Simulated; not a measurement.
Input file for the program: R-PBE/def2-TZVPPD on COS (SMILES O=C=S) with ghost functions. Files ending in .json are basis or fitting sets from the Basis Set Exchange.

Input:
```yaml
crystal:
  periodic: [false, false, false]
  atoms:
    - {symbol: O, position_ang: [1.19388572, 1.01499947, 2.80680409]}
    - {symbol: C, position_ang: [0.41725650, 0.23311106, 3.15458709]}
    - {symbol: S, position_ang: [-0.62203120, -0.81337773, 3.66738049]}
basis:
  gaussian:
    orbitals: def2-TZVPPD.json
    ghost_atoms:
      - {symbol: N, position_ang: [0.08141715, -0.08459136, 0.02662002]}
      - {symbol: H, position_ang: [0.71660553, 0.69713029, -0.08731696]}
      - {symbol: H, position_ang: [0.50144824, -0.88624045, -0.42973354]}
      - {symbol: H, position_ang: [-0.76990162, 0.13822243, -0.47619660]}
hamiltonian:
  xc: {name: PBE}
scf: {lower_state_search: off}
```

It printed:

```
WARN dft: RAYON_NUM_THREADS=2 ignored (pool sized by the plan → 2); use --threads N
Functional definition: PBE
these checks for a lower state are left out or cut short: stability, starts, cluster_reference, orbital_swaps, neighbouring_geometries, increment
integrals: 0.12 GiB planned
1009 factors; their error is unknown
mean field: 0.85 GiB planned
mean field evaluation 1: about -13906.6518 eV, gradient 6.0e1 eV
mean field evaluation 2: about -13852.3316 eV, gradient 1.6e2 eV
mean field evaluation 4: about -13912.1656 eV, gradient 2.7e1 eV
mean field evaluation 8: about -13913.6935 eV, gradient 2.1e-1 eV
mean field evaluation 16: about -13913.6833 eV, gradient 5.1e-5 eV
mean field -13913.68334362 eV, -511.3184318446 hartree, gradient 8.8e-6 eV, S^2 0.000000; 0 other end points of the search recorded, 0 dependent functions left out
reference -13913.68339847 eV, -511.3184338604 hartree; 15, 15 occupied and 201, 201 virtual orbitals, 1009 factors
Total energy: -13913.68339847 eV, -511.3184338604 hartree
Checks for a lower state left out: stability, starts, cluster_reference, orbital_swaps, neighbouring_geometries, increment
```

Self-consistency was reached.

Cost: around 1.1 core-seconds (rough).
